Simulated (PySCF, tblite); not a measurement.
# C₃H₅N: protonation, NMR shifts, electronic excitations, part 3 of 3

tblite 0.8.0 and PySCF 2.14.0. Atoms count from 0. Earlier steps stand in the parts before.

## 18. Electronic excitations: TDDFT CAM-B3LYP/def2-SVPD

The job: settings as JSON, then the geometry in Å.

```
{"job": {"kind": "uv", "xc": "CAM-B3LYP", "basis": "def2-SVPD", "nstates": 6, "ntriplets": 0}, "charge": 0, "multiplicity": 1}
C     -0.963605     0.341172     0.002415
C      0.306588    -0.441544    -0.321440
C      1.460816    -0.000899     0.455161
N      2.362385     0.364515     1.082145
H     -1.800155    -0.030615    -0.606299
H     -1.234766     0.234286     1.062362
H     -0.833475     1.412199    -0.208271
H      0.162843    -1.517570    -0.131037
H      0.562743    -0.347833    -1.389306
```

With the program's defaults for keys left out, this is: TDDFT CAM-B3LYP/def2-SVPD, vertical, gas phase, core orbitals frozen in the response.

Output:

```text
coarse grid: 7424 points
cycle   1  E = -171.7640907268  dE =  3.311e-01  |g| = 4.522e-01  |ddm| = 3.684e+00
cycle   2  E = -171.6674573168  dE =  9.663e-02  |g| = 8.378e-01  |ddm| = 1.312e+00
cycle   3  E = -171.8184137019  dE = -1.510e-01  |g| = 4.053e-02  |ddm| = 8.442e-01
cycle   4  E = -171.8187180561  dE = -3.044e-04  |g| = 2.568e-02  |ddm| = 1.040e-01
cycle   5  E = -171.8188815152  dE = -1.635e-04  |g| = 2.932e-03  |ddm| = 3.712e-02
cycle   6  E = -171.8188839429  dE = -2.428e-06  |g| = 1.064e-03  |ddm| = 7.132e-03
final grid: 71480 points
cycle   7  E = -171.8512855924  dE = -1.728e-05  |g| = 2.585e-03  |ddm| = 3.983e-02
cycle   8  E = -171.8512855231  dE =  6.926e-08  |g| = 2.741e-03  |ddm| = 7.282e-03
cycle   9  E = -171.8512872324  dE = -1.709e-06  |g| = 7.107e-04  |ddm| = 3.154e-03
cycle  10  E = -171.8512873337  dE = -1.013e-07  |g| = 1.833e-04  |ddm| = 7.748e-04
cycle  11  E = -171.8512873407  dE = -7.009e-09  |g| = 1.626e-05  |ddm| = 2.869e-04
cycle  12  E = -171.8512873408  dE = -7.475e-11  |g| = 4.744e-06  |ddm| = 4.221e-05
converged SCF energy = -171.8512873408

Static polarisability (au): isotropic 40.851, principal 34.034 36.740 51.778

Singlet excitations
state   eV       nm        f      main configurations
  1   7.6472    162.1   0.00003   H-1->L+2 0.26, H->L 0.18, H->L+3 0.17
  2   7.9968    155.0   0.00515   H->L+2 0.41, H-1->L 0.17, H-1->L+3 0.12
  3   8.0156    154.7   0.00095   H-1->L+2 0.62, H->L 0.10
  4   8.7432    141.8   0.00694   H->L 0.58, H->L+1 0.31
  5   8.8645    139.9   0.02772   H-1->L 0.65, H-1->L+1 0.23
  6   9.3244    133.0   0.01059   H-2->L 0.38, H-2->L+4 0.20, H-2->L+3 0.19
```

Wall time 6.6 s (1 thread of Arm Neoverse V1, shared host); peak memory 0.54 GiB.

The orbitals next to the gap, with their largest atomic shares:

| orbital | eV | atoms |
| --- | --- | --- |
| HOMO−3 | -12.50 | C0 34 %, C1 14 %, H5 14 % |
| HOMO−2 | -11.77 | N3 74 %, C2 16 % |
| HOMO−1 | -10.86 | N3 46 %, C2 35 %, C1 8 % |
| HOMO | -10.78 | N3 44 %, C2 32 %, C1 11 % |
| LUMO | 0.91 | C0 22 %, C1 20 %, C2 15 % |
| LUMO+1 | 1.76 | C2 20 %, C1 13 %, C0 12 % |
| LUMO+2 | 1.98 | N3 31 %, C2 26 %, C1 16 % |

With each of the 6 states as a Gaussian band of 0.4 eV half-width at 1/e, the curve within the window shown has maxima at 140 nm (ε 1,500) L/(mol cm). Beyond the last state computed it falls off for lack of states. The curve at chosen wavelengths:

```csv
nm,ε (L/mol/cm)
129,277
131,488
133,742
135,1029
137,1308
138,1415
140,1496
142,1363
144,1071
146,747
148,496
150,354
152,296
153,285
155,268
157,242
159,199
161,148
163,99
165,61
167,34
168,25
170,12
172,6
174,2
176,1
```

Ground-state properties from the same run:

| property | computed |
| --- | --- |
| dipole moment (D) | 4.16 |
| polarisability (Å³) | 6.05 |
| HOMO–LUMO gap (eV) | 11.69 |
| −ε(HOMO) (eV) | 10.78 |

## 19. NMR shifts (C₃H₆N+): GIAO PBE0/pcSseg-1

The job: settings as JSON, then the geometry in Å.

```
{"job": {"kind": "nmr", "xc": "PBE0", "basis": "pcSseg-1", "pop": false}, "charge": 1, "multiplicity": 1}
C     -1.000298     0.358961    -0.004002
C      0.240357    -0.478473    -0.348370
C      1.361585    -0.213279     0.511364
N      2.245841     0.012621     1.206917
H     -1.793346     0.085547    -0.712220
H     -1.357130     0.148489     1.012732
H     -0.800286     1.433553    -0.107097
H      0.046861    -1.564497    -0.269301
H      0.597178    -0.293260    -1.378654
H      3.032604     0.206103     1.820037
```

Level: GIAO PBE0/pcSseg-1 NMR shielding, non-relativistic, gas phase.

Output:

```text
coarse grid: 8040 points
cycle   1  E = -172.0993659520  dE =  6.909e-01  |g| = 3.138e-01  |ddm| = 2.628e+00
cycle   2  E = -172.0913237735  dE =  8.042e-03  |g| = 3.916e-01  |ddm| = 6.075e-01
cycle   3  E = -172.1233223314  dE = -3.200e-02  |g| = 1.178e-01  |ddm| = 2.732e-01
cycle   4  E = -172.1259099639  dE = -2.588e-03  |g| = 4.235e-02  |ddm| = 7.782e-02
cycle   5  E = -172.1263056776  dE = -3.957e-04  |g| = 4.238e-03  |ddm| = 2.489e-02
cycle   6  E = -172.1263092323  dE = -3.555e-06  |g| = 1.676e-03  |ddm| = 4.337e-03
final grid: 76848 points
cycle   7  E = -172.1484764156  dE = -1.809e-05  |g| = 6.918e-03  |ddm| = 1.888e-02
cycle   8  E = -172.1484732942  dE =  3.121e-06  |g| = 7.826e-03  |ddm| = 9.857e-03
cycle   9  E = -172.1484878641  dE = -1.457e-05  |g| = 2.103e-03  |ddm| = 5.498e-03
cycle  10  E = -172.1484887549  dE = -8.909e-07  |g| = 2.810e-04  |ddm| = 1.063e-03
cycle  11  E = -172.1484887719  dE = -1.699e-08  |g| = 7.038e-05  |ddm| = 2.166e-04
cycle  12  E = -172.1484887731  dE = -1.200e-09  |g| = 9.334e-06  |ddm| = 5.348e-05
cycle  13  E = -172.1484887731  dE = -2.058e-11  |g| = 1.243e-06  |ddm| = 9.617e-06
converged SCF energy = -172.1484887731

GIAO shielding tensors (ppm)
atom      isotropic    diamagn.    paramagn.     s11        s22        s33       span
  0 C      175.160     246.604     -71.444    168.535    169.566    187.379     18.844
  1 C      173.538     249.119     -75.580    153.796    172.755    194.064     40.268
  2 C       61.139     263.369    -202.229    -53.633    -48.063    285.114    338.747
  3 N      110.652     329.647    -218.996     11.736     11.913    308.306    296.571
  4 H       29.057      27.040       2.017     24.331     26.008     36.832     12.501
  5 H       29.311      28.031       1.281     24.765     27.230     35.938     11.173
  6 H       29.313      28.141       1.172     24.766     27.235     35.937     11.171
  7 H       27.801      26.210       1.592     22.777     26.011     34.617     11.840
  8 H       27.801      26.394       1.408     22.775     26.012     34.616     11.840
  9 H       25.074      28.178      -3.105     18.610     18.638     37.973     19.362
```

Wall time 4 s (1 thread of Arm Neoverse V1, shared host); peak memory 0.47 GiB.

The references, computed at this level on geometries of the same kind, shield at (ppm): ¹H TMS 31.27, ¹³C TMS 184.4, ¹⁵N NH3 265.7. Their shielding less the atom's gives the shift. The references are single molecules in the gas phase, so shifts against H2O, NH3, PH3, H3PO4 or CFCl3 are not on the usual liquid scales and can be off by tens of ppm. Atoms listed in one row are averaged.

| atoms | environment | σ (ppm) | δ (ppm) |
| --- | --- | --- | --- |
| C2 | nitrilium-type carbon | 61.1 | 123.3 |
| C1 | sp3 CH2 α to a nitrile | 173.5 | 10.9 |
| C0 | methyl carbon | 175.2 | 9.2 |
| H9 | hydrogen on a nitrogen bonded to C | 25.07 | 6.19 |
| H7, H8 | hydrogen on an sp3 CH2 α to a nitrile | 27.80 | 3.47 |
| H4, H5, H6 | hydrogen on a methyl carbon | 29.23 | 2.04 |
| N3 | nitrogen bonded to C, H | 110.7 | 155.0 |

## 20. Electronic excitations (C₃H₆N+): TDDFT CAM-B3LYP/def2-SVPD

The job, as its differences from that of step 19:

```diff
@@ -1,2 +1,2 @@
-{"job": {"kind": "nmr", "xc": "PBE0", "basis": "pcSseg-1", "pop": false}, "charge": 1, "multiplicity": 1}
+{"job": {"kind": "uv", "xc": "CAM-B3LYP", "basis": "def2-SVPD", "nstates": 6, "ntriplets": 0}, "charge": 1, "multiplicity": 1}
 C     -1.000298     0.358961    -0.004002
```

Level: TDDFT CAM-B3LYP/def2-SVPD, vertical, gas phase, core orbitals frozen in the response.

Output:

```text
coarse grid: 8040 points
cycle   1  E = -172.0991759651  dE =  7.486e-01  |g| = 3.384e-01  |ddm| = 5.033e+00
cycle   2  E = -172.1047619115  dE = -5.586e-03  |g| = 3.616e-01  |ddm| = 1.078e+00
cycle   3  E = -172.1312506195  dE = -2.649e-02  |g| = 1.077e-01  |ddm| = 4.851e-01
cycle   4  E = -172.1334776321  dE = -2.227e-03  |g| = 2.797e-02  |ddm| = 1.667e-01
cycle   5  E = -172.1336523002  dE = -1.747e-04  |g| = 4.362e-03  |ddm| = 4.767e-02
cycle   6  E = -172.1336566826  dE = -4.382e-06  |g| = 1.489e-03  |ddm| = 8.675e-03
final grid: 76848 points
cycle   7  E = -172.1647473325  dE = -2.020e-05  |g| = 3.558e-03  |ddm| = 5.991e-02
cycle   8  E = -172.1647479079  dE = -5.754e-07  |g| = 3.312e-03  |ddm| = 9.622e-03
cycle   9  E = -172.1647505612  dE = -2.653e-06  |g| = 6.822e-04  |ddm| = 3.966e-03
cycle  10  E = -172.1647506492  dE = -8.799e-08  |g| = 1.887e-04  |ddm| = 8.984e-04
cycle  11  E = -172.1647506561  dE = -6.954e-09  |g| = 4.228e-05  |ddm| = 2.736e-04
cycle  12  E = -172.1647506566  dE = -4.727e-10  |g| = 4.653e-06  |ddm| = 8.558e-05
converged SCF energy = -172.1647506566

Static polarisability (au): isotropic 38.118, principal 29.782 32.607 51.965

Singlet excitations
state   eV       nm        f      main configurations
  1   7.5865    163.4   0.00042   H->L 0.75, H-3->L 0.18
  2   7.9184    156.6   0.00830   H->L+1 0.54, H-2->L 0.26, H-3->L+1 0.10
  3   8.0069    154.8   0.00126   H-2->L+1 0.77, H-4->L+1 0.12
  4   8.4801    146.2   0.00330   H-1->L 0.90, H->L+1 0.08
  5   8.6986    142.5   0.00056   H-1->L+1 0.96
  6   8.7305    142.0   0.11330   H->L+1 0.37, H-2->L 0.30, H-3->L+1 0.22
```

It took 7.5 s on 1 thread of Arm Neoverse V1, shared host; peak memory 0.56 GiB.

Frontier orbitals and where they lie:

| orbital | eV | atoms |
| --- | --- | --- |
| HOMO−3 | -18.85 | N3 35 %, C2 19 %, C1 13 % |
| HOMO−2 | -17.76 | C0 30 %, C1 26 %, N3 17 % |
| HOMO−1 | -17.22 | C0 44 %, H4 20 %, C1 11 % |
| HOMO | -16.84 | C0 35 %, C1 17 %, H5 14 % |
| LUMO | -5.43 | C2 40 %, N3 35 %, C1 9 % |
| LUMO+1 | -5.36 | C2 40 %, N3 35 %, C1 11 % |
| LUMO+2 | -3.54 | C2 34 %, H9 17 %, N3 17 % |

With each of the 6 states as a Gaussian band of 0.4 eV half-width at 1/e, the curve within the window shown has maxima at 142 nm (ε 4,700) L/(mol cm). Beyond the last state computed it falls off for lack of states. The curve at chosen wavelengths:

(nm, ε (L/mol/cm)): (137, 2646), (139, 3890), (140, 4354), (142, 4705), (143, 4565), (145, 3789), (147, 2719), (148, 2207), (150, 1388), (151, 1100), (153, 734), (155, 555), (156, 500), (158, 414), (159, 374), (161, 291), (163, 210), (164, 173), (166, 111), (167, 87), (169, 51), (171, 28), (172, 20), (174, 10), (175, 7), (177, 4)

Further results of this job:

| property | computed |
| --- | --- |
| polarisability (Å³) | 5.65 |
| HOMO–LUMO gap (eV) | 11.41 |
| −ε(HOMO) (eV) | 16.84 |

## 21. Spectra of the species

The job: settings as JSON, then the geometry in Å.

```
{"job": {"kind": "pa", "geom": {"xc": "PBE0", "basis": "def2-SVP", "d3": "d3bj", "grid": 1}, "hess": 1, "level": {"xc": "wB97X", "basis": "def2-TZVP", "d3": "d3bj", "solvents": ["tetrahydrofuran", "ethanol"]}, "spectra": true}, "charge": 0, "multiplicity": 1}
C     -0.963605     0.341172     0.002415
C      0.306588    -0.441544    -0.321440
C      1.460816    -0.000899     0.455161
N      2.362385     0.364515     1.082145
H     -1.800155    -0.030615    -0.606299
H     -1.234766     0.234286     1.062362
H     -0.833475     1.412199    -0.208271
H      0.162843    -1.517570    -0.131037
H      0.562743    -0.347833    -1.389306
```

Output:

```text
nmr CCC#N +0: GIAO PBE0/pcSseg-1 NMR shielding, non-relativistic, gas phase
uv CCC#N +0: TDDFT CAM-B3LYP/def2-SVPD, vertical, gas phase, core orbitals frozen in the response
nmr CCC#[NH+] +1: GIAO PBE0/pcSseg-1 NMR shielding, non-relativistic, gas phase
uv CCC#[NH+] +1: TDDFT CAM-B3LYP/def2-SVPD, vertical, gas phase, core orbitals frozen in the response
```

Run time: 22 s. Hardware: 1 thread of Arm Neoverse V1, shared host; peak memory 0.56 GiB.

This step only lists the spectra that were run on the species above.

## 22. Single point (C₃H₆N+): wB97X-D3(BJ)/def2-SV(P)

Geometry: PBE0-D3(BJ)/def2-SVP.

The job: settings as JSON, then the geometry in Å.

```
{"job": {"kind": "sp", "xc": "wB97X", "basis": "def2-SV(P)", "d3": "d3bj", "grid": 2}, "charge": 1, "multiplicity": 1}
C     -1.000298     0.358961    -0.004002
C      0.240357    -0.478473    -0.348370
C      1.361585    -0.213279     0.511364
N      2.245841     0.012621     1.206917
H     -1.793346     0.085547    -0.712220
H     -1.357130     0.148489     1.012732
H     -0.800286     1.433553    -0.107097
H      0.046861    -1.564497    -0.269301
H      0.597178    -0.293260    -1.378654
H      3.032604     0.206103     1.820037
```

Output:

```text
coarse grid: 8040 points
cycle   1  E = -172.2557836015  dE =  8.460e-01  |g| = 3.728e-01  |ddm| = 3.027e+00
cycle   2  E = -172.2788674159  dE = -2.308e-02  |g| = 3.089e-01  |ddm| = 7.437e-01
cycle   3  E = -172.2977981801  dE = -1.893e-02  |g| = 1.031e-01  |ddm| = 2.995e-01
cycle   4  E = -172.2998905507  dE = -2.092e-03  |g| = 2.096e-02  |ddm| = 9.443e-02
cycle   5  E = -172.2999991532  dE = -1.086e-04  |g| = 2.568e-03  |ddm| = 3.327e-02
cycle   6  E = -172.3000010482  dE = -1.895e-06  |g| = 9.792e-04  |ddm| = 5.211e-03
final grid: 76848 points
cycle   7  E = -172.3150080201  dE = -8.164e-06  |g| = 1.948e-03  |ddm| = 8.727e-03
cycle   8  E = -172.3150084684  dE = -4.483e-07  |g| = 1.542e-03  |ddm| = 3.321e-03
cycle   9  E = -172.3150090167  dE = -5.483e-07  |g| = 3.490e-04  |ddm| = 1.247e-03
cycle  10  E = -172.3150090384  dE = -2.163e-08  |g| = 1.180e-04  |ddm| = 2.921e-04
cycle  11  E = -172.3150090417  dE = -3.369e-09  |g| = 1.668e-05  |ddm| = 1.176e-04
converged SCF energy = -172.3150090417
```

Wall time 1.4 s (1 thread of Arm Neoverse V1, shared host).

Energy -172.315009 Eh. This run belongs to a set with a faulty input, which the set's summary names.

## 23. Protonation: wB97X-D3(BJ)/def2-TZVP

This step combines the energies above: geometries from PBE0-D3(BJ)/def2-SVP, zero-point and thermal terms from PBE0-D3(BJ)/def2-SVP.

The job: settings as JSON, then the geometry in Å.

```
{"job": {"kind": "pa", "geom": {"xc": "PBE0", "basis": "def2-SVP", "d3": "d3bj", "grid": 1}, "hess": 1, "level": {"xc": "wB97X", "basis": "def2-TZVP", "d3": "d3bj", "basis_products": "def2-SV(P)"}}, "charge": 0, "multiplicity": 1}
C     -0.963605     0.341172     0.002415
C      0.306588    -0.441544    -0.321440
C      1.460816    -0.000899     0.455161
N      2.362385     0.364515     1.082145
H     -1.800155    -0.030615    -0.606299
H     -1.234766     0.234286     1.062362
H     -0.833475     1.412199    -0.208271
H      0.162843    -1.517570    -0.131037
H      0.562743    -0.347833    -1.389306
```

Output (the driver's rows laid out field by field):

```text
protonation site by site, wB97X-D3(BJ)/def2-TZVP // PBE0-D3(BJ)/def2-SVP

row 1
  formula                 C3H6N
  charge                  1
  multiplicity            1
  smiles                  CCC#[NH+]
  kept                    yes
  pieces                  1
  point_group             Cs
  atom                    3
  element                 N
  electronic              282.09
  enthalpy                258.7
  free_energy             227.84
  share_gas               1.0
```

Wall time 5.8 s (1 thread of Arm Neoverse V1, shared host).

Diagnosis: the input is at fault (the products take a smaller basis than the parent), so its values are no properties of the molecule.

## 24. Summary of results

What follows sums up all 3 parts.

```
                                                              quantity                               value
                             strongest single infrared mode (GFN2-xTB)               2417 cm⁻¹, 186 km/mol
                                          zero-point energy (GFN2-xTB)                       45.8 kcal/mol
                                                           point group                                  Cs
                                  rotational constants (main isotopes)               28.11, 4.69, 4.23 GHz
                    proton affinity (−ΔH), N3 (wB97X-D3(BJ)/def2-TZVP)                        805.6 kJ/mol
                                ¹³C shifts against TMS (PBE0/pcSseg-1)               124.9, 12.8, 12.4 ppm
¹H shifts against TMS (PBE0/pcSseg-1, means over atoms taken as alike)                      2.05, 1.21 ppm
                                ¹⁵N shifts against NH3 (PBE0/pcSseg-1)                           303.5 ppm
                                  lowest singlet (CAM-B3LYP/def2-SVPD)         7.65 eV (162 nm), f = 0.000
                              brightest single state of those computed         state 5, 8.86 eV, f = 0.028
                                                                  runs  0 failed, 1 ended on unsound input
```

What this shows: All 21 modes are real, so the xTB geometry is a minimum. The strongest single mode, at 2417 cm⁻¹, moves mainly C2 and N3. GFN2-xTB is a fitted tight-binding method: band positions and strengths are rough. Its intensities can rank the bands wrongly. Relaxing lowered the energy by 0.036 eV in 2 steps; the close pair that moved most is C1–C2, from 1.441 to 1.459 Å (PBE0/def2-SVP). The proton affinity (−ΔH) at N3 is 805.6 kJ/mol at wB97X-D3(BJ)/def2-TZVP; zero-point and thermal terms move it by -23.4 kJ/mol from the electronic value. C2 (nitrile carbon) lies farthest downfield among carbon, at 124.9 ppm; this is the usual window of a C≡N carbon, which has no attached hydrogen. At PBE0/pcSseg-1: The widest tensor belongs to N3: span 509 ppm, with a paramagnetic part of -377 ppm. The lowest singlet, at 7.65 eV, is HOMO−1→LUMO+2 0.26, HOMO→LUMO 0.18 and is dark; of the 6 states computed, the strongest absorption comes from state 5 at 8.86 eV.
